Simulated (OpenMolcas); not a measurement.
# A workflow on NH2 (SMILES [NH2])

We compute a series of 9 runs (ROHF/pcseg-0, CASSCF(7,6)/pcseg-0, CASPT2(7,6)/pcseg-0, CASPT2[IPEA 0](7,6)/pcseg-0, SC-NEVPT2(7,6)/pcseg-0, PC-NEVPT2(7,6)/pcseg-0, MC-PDFT[tPBE](7,6)/pcseg-0, MRCI(7,6)/pcseg-0, and more) of NH2. 

The results are computed with OpenMolcas 26.06.

## 1. The system as given

NH2 has 3 atoms, charge 0, and is taken as a doublet. SMILES: `[NH2]`. The N1–H2 distance was set to 1.521 Å, away from the relaxed value. At this shape a bond of the SMILES string is far longer than usual.

Bond lengths: N1–H3 1.014 Å. A long bond or contact: N1–H2 1.521 Å.

## 2. A single-point energy at ROHF/pcseg-0 (run 1)

step1.input reads:

```
* H2N Hartree-Fock

&GATEWAY
 BasLib=$CurrDir
 Coord
 3
 angstrom
 N        0.382979      -0.683440       0.139765
 H        0.155580       0.820260       0.174790
 H       -0.386961      -1.139270      -0.337895
 Basis=pcseg-0
 Group=NoSym

&SEWARD

&SCF
 UHF
 Spin=2
 PrOrbitals=1 1

&RASSCF
 FileOrb=$Project.UnaOrb
 Spin=2
 Nactel=1 0 0
 Inactive=4
 Ras2=1
 OutOrbitals=Canonical
 OrbListing=Nothing
```

The basis set pcseg-0 is read from a file made from the Basis Set Exchange's data (not shown).

Run with:

```console
$ export MOLCAS_MEM=1860
$ pymolcas step1.input > step1.log
```

The log of the run:

```text
--- Start Module: gateway ---
[...]
--- Stop Module: gateway /rc=_RC_ALL_IS_WELL_ ---
[...]
      Basis functions           13
[...]
--- Start Module: scf ---
[...]
       Convergence after  19 Iterations
[...]
::    Total SCF energy                                -55.3229638844
[...]
      Total spin, S                                     0.6743694961
[...]
--- Stop Module: scf /rc=_RC_ALL_IS_WELL_ ---
--- Start Module: rasscf ---
[...]
      Number of active orbitals                  1
[...]
      Spin quantum number                      0.5
[...]
      Active orbitals                            1
[...]
      Number of CSFs                             1
[...]
      Number of root(s) required                 1
[...]
      Convergence after 10 iterations
[...]
      printout of CI-coefficients larger than  0.05 for root  1
      energy=     -55.309121
      conf/sym  1     Coeff  Weight
             1  u   1.00000 1.00000
      Natural orbitals and occupation numbers for root  1
      sym 1:   1.000000
      ************************************************************************************************************************
      *                                                    Final results                                                     *
[...]
::    RASSCF root number  1 Total energy:    -55.30912137
[...]
      Total electronic charge=    9.000000
      Total            charge=   -0.000000
[...]
      Dipole Moment (debye):
      Origin of the operator (angstrom)=    0.3202   -0.6175    0.1119
                   X= -1.7773E+00               Y=  5.6385E-01               Z= -9.2891E-01           Total=  2.0832E+00
      Quadrupole Moment (debye*angstrom):
[...]
--- Stop Module: rasscf /rc=_RC_ALL_IS_WELL_ ---
[...]
```

It took 1.6 s on 1 thread of Intel Xeon 6975P-C (Granite Rapids), shared host; peak memory 0.37 GiB.

## 3. A single-point energy at CASSCF(7,6)/pcseg-0 (run 2)

step2.input reads:

```
* H2N CASSCF

&GATEWAY
  BASLIB=$CurrDir
  COORD
  3
  angstrom
  N        0.382979      -0.683440       0.139765
  H        0.155580       0.820260       0.174790
  H       -0.386961      -1.139270      -0.337895
  BASIS=pcseg-0
  GROUP=NoSym

&SEWARD

&RASSCF
  FILEORB=$CurrDir/step1.RasOrb
  SPIN=2
  NACTEL=7 0 0
  INACTIVE=1
  RAS2=6
  ORBLISTING=Nothing
```

The basis set pcseg-0 is read from a file made from the Basis Set Exchange's data (not shown).

Run with:

```console
$ export MOLCAS_MEM=1860
$ pymolcas step2.input > step2.log
```

The log of the run:

```text
--- Start Module: gateway ---
[...]
--- Stop Module: gateway /rc=_RC_ALL_IS_WELL_ ---
--- Start Module: seward ---
[...]
      Basis functions           13
--- Stop Module: seward /rc=_RC_ALL_IS_WELL_ ---
--- Start Module: rasscf ---
[...]
      Number of active orbitals                  6
[...]
      Spin quantum number                      0.5
[...]
      Active orbitals                            6
[...]
      Number of CSFs                           210
[...]
      Number of root(s) required                 1
[...]
      Convergence after 11 iterations
[...]
      printout of CI-coefficients larger than  0.05 for root  1
      energy=     -55.384278
      conf/sym  111111     Coeff  Weight
             1  222u00   0.95868 0.91907
             5  22udu0   0.09464 0.00896
             6  22uud0   0.05420 0.00294
            32  220u20   0.22992 0.05286
            61  202u02   0.09445 0.00892
      Natural orbitals and occupation numbers for root  1
      sym 1:   1.996583   1.976104   1.877720   1.000000   0.124288   0.025304
      ************************************************************************************************************************
      *                                                    Final results                                                     *
[...]
::    RASSCF root number  1 Total energy:    -55.38427838
[...]
      Total electronic charge=    9.000000
      Total            charge=   -0.000000
[...]
      Dipole Moment (debye):
      Origin of the operator (angstrom)=    0.3202   -0.6175    0.1119
                   X= -1.6629E+00               Y=  2.7517E-01               Z= -8.9623E-01           Total=  1.9090E+00
      Quadrupole Moment (debye*angstrom):
[...]
--- Stop Module: rasscf /rc=_RC_ALL_IS_WELL_ ---
[...]
```

It took 1.5 s on 1 thread of Intel Xeon 6975P-C (Granite Rapids), shared host; peak memory 0.37 GiB.

Runs 3 to 4 aren't shown in full; the table further down has their settings and results.

## 4. The energy at SC-NEVPT2(7,6)/pcseg-0 (run 5)

step5.inp reads:

```
>>> EXPORT MOLCAS_PRINT=2

&GATEWAY
 BasLib
 $CurrDir
 Coord
 3
 angstrom
 N        0.382979      -0.683440       0.139765
 H        0.155580       0.820260       0.174790
 H       -0.386961      -1.139270      -0.337895
 Basis
 pcseg-0
 Group
 NoSym

&SEWARD

&RASSCF
 FileOrb
 $CurrDir/step2.RasOrb
 Spin
 2
 Nactel
 7 0 0
 Inactive
 1
 Ras2
 6
 OrbListing
 Nothing

&CASPT2
 SC-NEVPT2
 Frozen
 1
```

The basis set pcseg-0 is read from a file made from the Basis Set Exchange's data (not shown).

Run with:

```console
$ export MOLCAS_MEM=1860
$ pymolcas step5.inp > step5.log
```

The log of the run:

```text
--- Start Module: gateway ---
[...]
--- Stop Module: gateway /rc=_RC_ALL_IS_WELL_ ---
[...]
      Basis functions           13
[...]
--- Start Module: rasscf ---
[...]
      Number of active orbitals                  6
[...]
      Spin quantum number                      0.5
[...]
      Active orbitals                            6
[...]
      Number of CSFs                           210
[...]
      Number of root(s) required                 1
[...]
      Convergence after  6 iterations
[...]
      printout of CI-coefficients larger than  0.05 for root  1
      energy=     -55.384278
      conf/sym  111111     Coeff  Weight
             1  222u00  -0.95869 0.91908
             5  22udu0  -0.09464 0.00896
             6  22uud0  -0.05420 0.00294
            32  220u20  -0.22992 0.05286
            61  202u02  -0.09444 0.00892
      Natural orbitals and occupation numbers for root  1
      sym 1:   1.996584   1.976108   1.877725   1.000000   0.124283   0.025300
      ************************************************************************************************************************
      *                                                    Final results                                                     *
[...]
::    RASSCF root number  1 Total energy:    -55.38427838
[...]
      Total electronic charge=    9.000000
      Total            charge=   -0.000000
[...]
      Dipole Moment (debye):
      Origin of the operator (angstrom)=    0.3202   -0.6175    0.1119
                   X= -1.6630E+00               Y=  2.7512E-01               Z= -8.9630E-01           Total=  1.9091E+00
      Quadrupole Moment (debye*angstrom):
[...]
--- Stop Module: rasscf /rc=_RC_ALL_IS_WELL_ ---
--- Start Module: caspt2 ---
[...]
 ###    WARNING: User changed nr of frozen orbitals.                         ###
 ###############################################################################
[...]
      E2 (Variational):          -0.0428048407
[...]
      E2 (Variational):          -0.0417003221
      Total energy:             -55.4259787060
[...]
      Reference weight:           0.98797
[...]
::    SC-NEVPT2 Root  1     Total energy:    -55.42597871
[...]
--- Stop Module: caspt2 /rc=_RC_ALL_IS_WELL_ ---
[...]
```

It took 1.6 s on 1 thread of Intel Xeon 6975P-C (Granite Rapids), shared host; peak memory 0.37 GiB.

Runs 6 to 8 aren't shown in full; the table further down has their settings and results.

## 5. The energy at MRACPF(7,6)/pcseg-0 (run 9)

step9.inp reads:

```
* H2N MR-ACPF
>>> EXPORT MOLCAS_PRINT=2

&gateway
  baslib
  $CurrDir
  coord
  3
  angstrom
  N        0.382979      -0.683440       0.139765
  H        0.155580       0.820260       0.174790
  H       -0.386961      -1.139270      -0.337895
  basis
  pcseg-0
  group
  NoSym

&seward

&rasscf
  fileorb
  $CurrDir/step2.RasOrb
  spin
  2
  nactel
  7 0 0
  inactive
  1
  ras2
  6
  orblisting
  Nothing

&motra
  lumorb
  frozen
  1

&guga
  electrons
  7
  spin
  2
  inactive
  0
  active
  6
  ciall
  1

&mrci
  acpf
```

The basis set pcseg-0 is read from a file made from the Basis Set Exchange's data (not shown).

Run with:

```console
$ export MOLCAS_MEM=1860
$ pymolcas step9.inp > step9.log
```

The log of the run:

```text
--- Start Module: gateway ---
[...]
--- Stop Module: gateway /rc=_RC_ALL_IS_WELL_ ---
[...]
      Basis functions           13
[...]
      Number of active orbitals                  6
[...]
      Spin quantum number                      0.5
[...]
      Active orbitals                            6
[...]
      Number of CSFs                           210
[...]
      Number of root(s) required                 1
[...]
      Convergence after  6 iterations
[...]
      printout of CI-coefficients larger than  0.05 for root  1
      energy=     -55.384278
      conf/sym  111111     Coeff  Weight
             1  222u00  -0.95869 0.91908
             5  22udu0  -0.09464 0.00896
             6  22uud0  -0.05420 0.00294
            32  220u20  -0.22992 0.05286
            61  202u02  -0.09444 0.00892
      Natural orbitals and occupation numbers for root  1
      sym 1:   1.996584   1.976108   1.877725   1.000000   0.124283   0.025300
      ************************************************************************************************************************
      *                                                    Final results                                                     *
[...]
::    RASSCF root number  1 Total energy:    -55.38427838
[...]
      Dipole Moment (debye):
      Origin of the operator (angstrom)=    0.3202   -0.6175    0.1119
                   X= -1.6630E+00               Y=  2.7512E-01               Z= -8.9630E-01           Total=  1.9091E+00
      Quadrupole Moment (debye*angstrom):
[...]
      *** WARNING: Default frozen orbitals is overwritten by user input.
      *** Default values:   1
[...]
--- Start Module: guga ---
[...]
--- Stop Module: guga /rc=_RC_ALL_IS_WELL_ ---
--- Start Module: mrci ---
[...]
       USE THE DEFAULT ACPF G-VALUE GFAC=  0.28571428571428570
[...]
    MR ACPF CALCULATION.
[...]
            REFERENCE CI ENERGY:   -55.38427838
[...]
        ACPF CORRELATION ENERGY:    -0.05160425
                    ACPF ENERGY:   -55.43588264
[...]
      Total electronic charge=    9.000000
      Total            charge=   -0.000000
[...]
  ACPF State   1     Total energy:    -55.43588264
[...]
--- Stop Module: mrci /rc=_RC_ALL_IS_WELL_ ---
[...]
```

It took 1.6 s on 1 thread of Intel Xeon 6975P-C (Granite Rapids), shared host; peak memory 0.37 GiB.

## 6. All runs side by side

```tsv
run	level	active rule	inactive	energy (Eh)	dipole moment (D) of the reference	wall time
1	ROHF/pcseg-0	–	–	-55.309121	2.08	1.6 s
2	CASSCF(7,6)/pcseg-0	full valence	1	-55.384278	1.91	1.5 s
3	CASPT2(7,6)/pcseg-0	full valence	1	-55.429262	1.91	1.3 s
4	CASPT2[IPEA 0](7,6)/pcseg-0	full valence	1	-55.430223	1.91	1.6 s
5	SC-NEVPT2(7,6)/pcseg-0	full valence	1	-55.425979	1.91	1.6 s
6	PC-NEVPT2(7,6)/pcseg-0	full valence	1	-55.427083	1.91	1.5 s
7	MC-PDFT[tPBE](7,6)/pcseg-0	full valence	1	-55.572583	1.91	1.5 s
8	MRCI(7,6)/pcseg-0	full valence	1	-55.435192	1.91	1.7 s
9	MRACPF(7,6)/pcseg-0	full valence	1	-55.435883	1.91	1.6 s
```

## 7. Results

```
                                                  quantity         value
                  run 9, MRACPF(7,6)/pcseg-0: total energy  -55.43588 Eh
run 9, MRACPF(7,6)/pcseg-0: dipole moment (CASSCF density)        1.91 D
```

**Reading.** Below the ROHF energy at the same shape and in the same basis (pcseg-0): CASSCF(7,6) -75.2 mEh; CASPT2(7,6) -120.1 mEh; CASPT2[IPEA 0](7,6) -121.1 mEh; SC-NEVPT2(7,6) -116.9 mEh; PC-NEVPT2(7,6) -118.0 mEh; MRCI(7,6) -126.1 mEh. Active-space methods hold only the correlation inside their space unless a perturbation or CI step follows. All runs together took 14 s, the longest 1.7 s.
